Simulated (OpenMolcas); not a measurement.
# triplet [NH2]−, step by step, part 2 of 2

OpenMolcas 26.06. The steps go on from the part before.

### 5 The energy at SC-NEVPT2(2,2)/3-21G (run 4)

File step4.input:

```
* H2N NEVPT2

&GATEWAY
  BasLib=$CurrDir
  Coord
  3
  angstrom
  N        0.342200      -0.203000       0.168700
  H        0.125500       0.801200       0.156000
  H       -0.467700      -0.598200      -0.324700
  Basis=3-21G
  Group=NoSym

&SEWARD

&RASSCF
  FileOrb=$CurrDir/step2.RasOrb
  Spin=3
  Nactel=2 0 0
  Inactive=4
  Ras2=2
  OrbListing=Nothing

&CASPT2
  SC-NEVPT2
  Frozen=1
```

The basis set 3-21G is read from a file made from the Basis Set Exchange's data (not shown).

The run is started by

```console
$ export MOLCAS_MEM=1860
$ pymolcas step4.input > step4.log
```

The program printed:

```text
--- Start Module: gateway ---

                                              &GATEWAY

                       available to each process: 1.9 GB of memory, 1 thread

 Basis Set     1 Label: N.3-21G
 Basis set is read from library:.
 basistype.tbl is not found

 Basis Set     2 Label: H.3-21G
 Basis set is read from library:.
 basistype.tbl is not found

++    Symmetry information:
      ---------------------

                    Character Table for C1

                             E
                    a        1  x, y, xy, Rz, z, xz, Ry, yz, Rx, I
--

++    Basis set information:
      ----------------------

      Basis set label: N.3-21G.........

      Electronic valence basis set:
      ------------------
      Associated Effective Charge   7.000000 au
      Associated Actual Charge      7.000000 au
      Nuclear Model: Point charge

      Shell  nPrim  nBasis  Cartesian Spherical Contaminant
         s       6       3        X
         p       3       2        X

      Basis set label: H.3-21G.........

      Electronic valence basis set:
      ------------------
      Associated Effective Charge   1.000000 au
      Associated Actual Charge      1.000000 au
      Nuclear Model: Point charge

      Shell  nPrim  nBasis  Cartesian Spherical Contaminant
         s       3       2        X
--

++    Molecular structure info:
      -------------------------

                    ************************************************
                    **** Cartesian Coordinates / bohr, angstrom ****
                    ************************************************

     Center  Label                x              y              z                     x              y              z
        1      N1               0.646664      -0.383614       0.318797              0.342200      -0.203000       0.168700
        2      H2               0.237161       1.514049       0.294797              0.125500       0.801200       0.156000
        3      H3              -0.883825      -1.130434      -0.613594             -0.467700      -0.598200      -0.324700

                    ***************************************
                    *    InterNuclear Distances / bohr    *
                    ***************************************

               1 N1            2 H2            3 H3
    1 N1       0.000000
    2 H2       1.941493        0.000000
    3 H3       1.941517        3.012486        0.000000

                    *******************************************
                    *    InterNuclear Distances / angstrom    *
                    *******************************************

               1 N1            2 H2            3 H3
    1 N1       0.000000
    2 H2       1.027394        0.000000
    3 H3       1.027407        1.594139        0.000000

                    **************************************
                    *    Valence Bond Angles / degree    *
                    **************************************
                          Atom centers                 Phi
                      2 H2       1 N1       3 H3       101.76
--

            Nuclear Potential Energy              7.54285241 au

--- Stop Module: gateway /rc=_RC_ALL_IS_WELL_ ---

--- Start Module: seward ---

                                              &SEWARD

                       available to each process: 1.9 GB of memory, 1 thread

               SEWARD will generate:
                  Multipole Moment integrals up to order  2
                  Kinetic Energy integrals
                  Nuclear Attraction integrals (point charge)
                  One-Electron Hamiltonian integrals
                  Velocity integrals
                  Orbital angular momentum around (  0.5246  -0.3112   0.2586 )
                  Velocity quadrupole around (  0.5246  -0.3112   0.2586 )
                  Two-Electron Repulsion integrals

                   Integrals are discarded if absolute value <: 1.00E-14
                   Integral cutoff threshold is set to       <: 1.00E-16

            Nuclear Potential Energy              7.54285241 au

      Basis set specifications :
      Symmetry species         a
      Basis functions           13

--- Stop Module: seward /rc=_RC_ALL_IS_WELL_ ---

--- Start Module: rasscf ---

                                              &RASSCF

                       available to each process: 1.9 GB of memory, 1 thread

      Header of the ONEINT file:
      --------------------------

      OrdInt status: non-squared

      Cartesian coordinates in angstrom:
      -----------------------------------------------------
      No.  Label        X            Y            Z
      -----------------------------------------------------
       1   N1         0.34220000  -0.20300000   0.16870000
       2   H2         0.12550000   0.80120000   0.15600000
       3   H3        -0.46770000  -0.59820000  -0.32470000
      -----------------------------------------------------
      Nuclear repulsion energy =    7.54285241

++    Wave function specifications:
      -----------------------------

      Number of closed shell electrons           8
      Number of electrons in active shells       2
      Max number of holes in RAS1 space          0
      Max nr of electrons in RAS3 space          0
      Number of inactive orbitals                4
      Number of active orbitals                  2
      Number of secondary orbitals               7
      Spin quantum number                      1.0
      State symmetry                             1
--

++    Orbital specifications:
      -----------------------

      Symmetry species                           1
                                                 a
      Frozen orbitals                            0
      Inactive orbitals                          4
      Active orbitals                            2
      RAS1 orbitals                              0
      RAS2 orbitals                              2
      RAS3 orbitals                              0
      Secondary orbitals                         7
      Deleted orbitals                           0
      Number of basis functions                 13
--

++    CI expansion specifications:
      ----------------------------

      Number of CSFs                             1
      Number of determinants                     1
      Number of root(s) required                 1
      Root chosen for geometry opt.              1
      CI root used                               1

      highest root included in the CI            1
      max. size of the explicit Hamiltonian      1
--

++    Optimization specifications:
      ----------------------------

      RASSCF algorithm: Conventional
      Maximum number of macro iterations       200
      Maximum number of SX iterations          100
      Threshold for RASSCF energy            1.000E-08
      Threshold for max MO rotation          1.000E-01
      Threshold for max BLB element          1.000E-04
      Level shift parameter                  5.000E-01
      Make Quasi-Newton update
--

      The MO-coefficients are taken from the file:
      step2.RasOrb
      Title: RASSCF average (pseudo-natural) orbitals

      Total molecular charge   -1.00

      ************************************************************************************************************************
      *                                            Wave function control section                                             *
      ************************************************************************************************************************

                                         RASSCF iterations: Energy and convergence statistics
                                         ----------------------------------------------------

          iter iter root      energy       change     param      element    value   shift minimum  type update hh:mm:ss
 Nr of preliminary CI iterations:   1
        1   1    3    1   -54.99220548    0.00E+00   7.23E-06    2   9 1 -4.88E-06   0.28   0.00    SX    NO    0:00:00
        2   1    3    1   -54.99220548   -1.26E-10   6.81E-06    6   7 1 -3.41E-06   0.28   0.00    SX    NO    0:00:00
        3   1    3    1   -54.99220548   -8.09E-11   6.27E-06    6   7 1 -3.14E-06   0.28   0.00    SX    NO    0:00:00
        4   1    3    1   -54.99220548   -6.23E-11   5.74E-06    6   7 1 -2.87E-06   0.28   0.00    SX    NO    0:00:00
      Convergence after  4 iterations
        5   1    3    1   -54.99220548   -4.94E-11   5.74E-06    6   7 1 -2.63E-06   0.28   0.00    SX    NO    0:00:00

      ************************************************************************************************************************
                                                      Wave function printout:
                       occupation of active orbitals, and spin coupling of open shells (u,d: Spin up or down)
      ************************************************************************************************************************

      Note: transformation to natural orbitals
      has been made, which may change the order of the CSFs.

      printout of CI-coefficients larger than  0.05 for root  1
      energy=     -54.992205
      conf/sym  11     Coeff  Weight
             1  uu   1.00000 1.00000

      Natural orbitals and occupation numbers for root  1
      sym 1:   1.000000   1.000000

      ************************************************************************************************************************
      *                                                    Final results                                                     *
      ************************************************************************************************************************

++    Final optimization conditions:
      ------------------------------

      Average CI energy                             -54.99220548
      RASSCF energy for state  1                    -54.99220548
      Super-CI energy                                -0.00000000
      RASSCF energy change                           -0.00000000
      Max change in MO coefficients               7.322E-06
      Max non-diagonal density matrix element     5.741E-06
      Maximum BLB matrix element                 -2.625E-06
      (orbital pair   6,   7 in symmetry   1)
      Norm of electronic gradient            3.980E-06
--

      Final state energy(ies):
      ------------------------

::    RASSCF root number  1 Total energy:    -54.99220548
      Von Neumann Entropy (Root   1) =  1.00000

      Mulliken population analysis for root number:  1
      -----------------------------------------------

++    Molecular charges:
      ------------------

      Mulliken charges per centre
      ---------------------------

                N1      H2      H3
      Total    7.5128  1.2435  1.2437

      N-E     -0.5128 -0.2435 -0.2437

      Total electronic charge=   10.000000

      Total            charge=   -1.000000
--

      Expectation values of various properties for root number:  1
      -----------------------------------------------------------

++    Molecular properties:
      ---------------------

      Charge (e):
                      =   -1.0000
      Dipole Moment (debye):
      Origin of the operator (angstrom)=    0.2776   -0.1647    0.1369
                   X=  7.3847E-01               Y= -4.3739E-01               Z=  3.6411E-01           Total=  9.3232E-01
      Center of Charge (angstrom)
                     X=    0.12386527               Y=   -0.07362300               Z=    0.06105380
      Quadrupole Moment (debye*angstrom):
      Origin of the operator (angstrom)=    0.2776   -0.1647    0.1369
                  XX= -1.1401E+01              XY=  3.2036E-03              XZ= -1.3529E+00              YY= -1.2365E+01
                  YZ= -3.6308E-01              ZZ= -9.7627E+00
      In traceless form (debye*angstrom)
                  XX= -3.3725E-01              XY=  4.8054E-03              XZ= -2.0293E+00              YY= -1.7829E+00
                  YZ= -5.4462E-01              ZZ=  2.1201E+00
--

      Mulliken spin population analysis for root number:  1
      ---------------------------------------------------

++    Molecular charges:
      ------------------

      Mulliken spin population per centre
      ---------------------------

                N1      H2      H3
      Total    1.1552  0.4223  0.4225

      Total electronic spin=    2.000000
--

      Average orbitals are written to the RASORB file
      Natural orbitals for root   1 are written to the RASORB.1 file
      Spin density orbitals for root   1 are written to the SPDORB.1 file

--- Stop Module: rasscf /rc=_RC_ALL_IS_WELL_ ---

--- Start Module: caspt2 ---

                                              &CASPT2

                       available to each process: 1.9 GB of memory, 1 thread

 ###############################################################################
 ###    WARNING: User changed nr of frozen orbitals.                         ###
 ###############################################################################

++    Wave function specifications:
      -----------------------------

      Number of closed shell electrons           6
      Number of electrons in active shells       2
      Max number of holes in RAS1 space          0
      Max number of electrons in RAS3 space      0
      Number of inactive orbitals                3
      Number of active orbitals                  2
      Number of secondary orbitals               7
      Spin quantum number                      1.0
      State symmetry                             1
      Number of CSFs                             1
      Number of CASSCF root(s) available         1
      NEVPT2 state passed to geometry opt.       1
      A file JOBMIX will be created
      This is a high spin open shell RHF reference function
--

++    Orbital specifications:
      -----------------------

      Symmetry species                           1
                                                 a
      Frozen orbitals                            1
      Inactive orbitals                          3
      Active orbitals                            2
      Secondary orbitals                         7
      Deleted orbitals                           0
      Number of basis functions                 13
--

++    NEVPT2 specifications:
      ----------------------

      Type of calculation                        SS-NEVPT2
      Internal contraction for energies          partially and strongly contracted
                                                 (PC-NEVPT2 and SC-NEVPT2)
      Denominator threshold for SC-NEVPT2        1.00E-09
      Fock operator                              state-specific
      0th-order Hamiltonian                      DYALL
      IPEA shift                                 0.00
      Real shift                                 0.00
      Imaginary shift                            0.00
      The input orbitals will be transformed to quasi-canonical
--

--------------------------------------------------------------------------------
 Estimated memory requirements:
  POLY3 :                   250042
  RHS:                      250660
  SIGMA :                   250672
  PRPCTL:                        0
 Available workspace:    232491961

++ NEVPT2 computation for group   1

********************************************************************************
 Multi-State initialization phase begins for group   1
--------------------------------------------------------------------------------
********************************************************************************
 Compute H0 matrices for state    1
--------------------------------------------------------------------------------
--------------------------------------------------------------------------------
 H0 matrices have been computed.

********************************************************************************
  NEVPT2 EQUATION SOLUTION
--------------------------------------------------------------------------------
 ###############################################################################
 ###    Location: AixRd                                                      ###
 ###    File: LUCIEX                                                         ###
 ###    Premature abort while reading buffer from disk                       ###
 ###    End of file reached                                                  ###
 ###############################################################################

--- Stop Module: caspt2 /rc=-6 ---

.########################.
.# Non-zero return code #.
.########################.

    Timing: Wall=1.57 User=1.16 System=0.39
```

Wall time 1.9 s (1 thread of Arm Neoverse V1, shared host); peak memory 0.37 GiB.

The job broke off with an error.

### 6 The energy at MRCI(2,2)/3-21G (run 5)

File step5.input:

```
&gateway
 baslib
 $CurrDir
 coord
 3
 angstrom
 N        0.342200      -0.203000       0.168700
 H        0.125500       0.801200       0.156000
 H       -0.467700      -0.598200      -0.324700
 basis
 3-21G
 group
 NoSym

&seward

&rasscf
 fileorb
 $CurrDir/step2.RasOrb
 spin
 3
 nactel
 2 0 0
 inactive
 4
 ras2
 2
 orblisting
 Nothing

&motra
 lumorb
 frozen
 1

&guga
 electrons
 8
 spin
 3
 inactive
 3
 active
 2
 ciall
 1

&mrci
 sdci
```

The basis set 3-21G is read from a file made from the Basis Set Exchange's data (not shown).

The run is started by

```console
$ export MOLCAS_MEM=1860
$ pymolcas step5.input > step5.log
```

The program printed, cut to the lines that bear on the results:

```text
--- Start Module: gateway ---
[...]
--- Stop Module: gateway /rc=_RC_ALL_IS_WELL_ ---
[...]
      Basis functions           13
[...]
      Number of active orbitals                  2
[...]
      Spin quantum number                      1.0
[...]
      Active orbitals                            2
[...]
      Number of CSFs                             1
[...]
      Number of root(s) required                 1
[...]
      Convergence after  4 iterations
[...]
      printout of CI-coefficients larger than  0.05 for root  1
      energy=     -54.992205
      conf/sym  11     Coeff  Weight
             1  uu   1.00000 1.00000
      Natural orbitals and occupation numbers for root  1
      sym 1:   1.000000   1.000000
      ************************************************************************************************************************
      *                                                    Final results                                                     *
[...]
::    RASSCF root number  1 Total energy:    -54.99220548
[...]
      Dipole Moment (debye):
      Origin of the operator (angstrom)=    0.2776   -0.1647    0.1369
                   X=  7.3847E-01               Y= -4.3739E-01               Z=  3.6411E-01           Total=  9.3232E-01
      Center of Charge (angstrom)
[...]
      *** WARNING: Default frozen orbitals is overwritten by user input.
      *** Default values:   1
[...]
--- Start Module: guga ---
[...]
--- Stop Module: guga /rc=_RC_ALL_IS_WELL_ ---
--- Start Module: mrci ---
[...]
       (But an ACPF correction will be computed)
       USE THE DEFAULT ACPF G-VALUE GFAC=  0.25000000000000000
[...]
                      CI ENERGY:   -55.09082717
[...]
                ACPF CORRECTION:    -0.00294765
[...]
      Total electronic charge=   10.000000
      Total            charge=   -1.000000
[...]
     ACPF CORRECTION:     -0.00294765
[...]
  CI State   1     Total energy:    -55.09082717     QDav:     -0.00396975     QACPF:     -0.00294765
[...]
--- Stop Module: mrci /rc=_RC_ALL_IS_WELL_ ---
[...]
```

Run time: 1.9 s. Hardware: 1 thread of Arm Neoverse V1, shared host; peak memory 0.37 GiB.

### 7 What came out

The summary covers parts 1 to 2.

| quantity | value |
| --- | --- |
| run 1, UHF/3-21G: total energy | -54.99559 Eh |
| run 1, UHF/3-21G: HOMO energy (highest over α and β) | 6.45 eV |
| run 1, UHF/3-21G: LUMO energy (lowest over α and β) | 13.84 eV |
| run 1, UHF/3-21G: ⟨S²⟩ | 2.006 |
| run 2, CASSCF(2,2)/3-21G: total energy | -54.99221 Eh |
| run 3, CASPT2(2,2)/3-21G: total energy | -55.08154 Eh |
| run 5, MRCI(2,2)/3-21G: total energy | -55.09083 Eh |
| run 4, SC-NEVPT2(2,2)/3-21G | no result (crashed) |

What this shows: Mulliken charges (run 1, UHF/3-21G) run from -0.51 on N1 to -0.25 on H2; they depend strongly on the basis. The HOMO (run 1, UHF/3-21G) lies at positive energy, 6.45 eV: the electron is unbound at this level or held by a compact basis; values depend on the basis. Mulliken charges (run 5, MRCI(2,2)/3-21G) of the CASSCF density run from -0.51 on N1 to -0.24 on H2; they depend strongly on the basis. 1 of the 5 runs did not end normally.
